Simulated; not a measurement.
Level of theory: frozen-core CCSD(T)/cc-pVTZ // B3LYP-D3(BJ)/def2-TZVP run with an electronic-structure code.

Input:
```yaml
crystal:
  periodic: [false, false, false]
  atoms:
    - { symbol: C, position_ang: [1.612676, -0.330479, -0.311511] }
    - { symbol: C, position_ang: [0.346335, -0.070972, -0.066925] }
    - { symbol: C, position_ang: [-0.69252, 0.926121, 0.18589] }
    - { symbol: C, position_ang: [-1.00897, -0.577442, 0.142757] }
    - { symbol: H, position_ang: [1.964273, -1.346967, -0.442445] }
    - { symbol: H, position_ang: [2.345475, 0.463788, -0.38999] }
    - { symbol: H, position_ang: [-1.040577, 1.538334, -0.638257] }
    - { symbol: H, position_ang: [-0.719029, 1.419479, 1.150804] }
    - { symbol: H, position_ang: [-1.243274, -1.07034, 1.079411] }
    - { symbol: H, position_ang: [-1.564391, -0.951523, -0.709731] }
basis:
  gaussian: { orbitals: cc-pVTZ }
correlation:
  method: ccsd_t
```

Output:

```
Functional definition: HF
1148 factors; integrals over basis functions are off by at most 1.0e-3 eV
mean field evaluation 1: about -4213.4820 eV, gradient 3.1e1 eV
mean field evaluation 2: about -4213.4837 eV, gradient 3.1e1 eV
mean field evaluation 4: about -4216.1597 eV, gradient 3.8e0 eV
mean field evaluation 8: about -4216.2021 eV, gradient 2.6e-4 eV
mean field evaluation 16: about -4216.2025 eV, gradient 2.7e-1 eV
mean field -4216.20211147 eV, -154.9425697521 hartree, gradient 2.3e-6 eV, S^2 0.000000; 0 other end points of the search recorded, 0 dependent functions left out
4 core orbitals not correlated
reference -4216.20211147 eV, -154.9425697521 hartree; 11, 11 occupied and 189, 189 virtual orbitals, 1148 factors
second order -17.88201375 eV of doubles, -0.00000000 eV of singles
cycle   1  -18.24141628 eV  change   -3.6e-1 eV  update   8.6e-2
cycle   2  -18.70437608 eV  change   -4.6e-1 eV  update   2.6e-2
cycle   3  -18.78341708 eV  change   -7.9e-2 eV  update   1.1e-2
cycle   4  -18.78087788 eV  change    2.5e-3 eV  update   2.9e-3
cycle   5  -18.78221168 eV  change   -1.3e-3 eV  update   1.0e-3
cycle   6  -18.78224664 eV  change   -3.5e-5 eV  update   2.6e-4
cycle   7  -18.78217529 eV  change    7.1e-5 eV  update   7.6e-5
cycle   8  -18.78218662 eV  change   -1.1e-5 eV  update   3.1e-5
cycle   9  -18.78218877 eV  change   -2.2e-6 eV  update   9.4e-6
perturbative correction -0.85125214 eV, -0.0312829392 hartree
Total energy: -4235.83555238 eV, -155.6640853977 hartree
```

Cost: about 2.0 core-minutes (a rough figure).
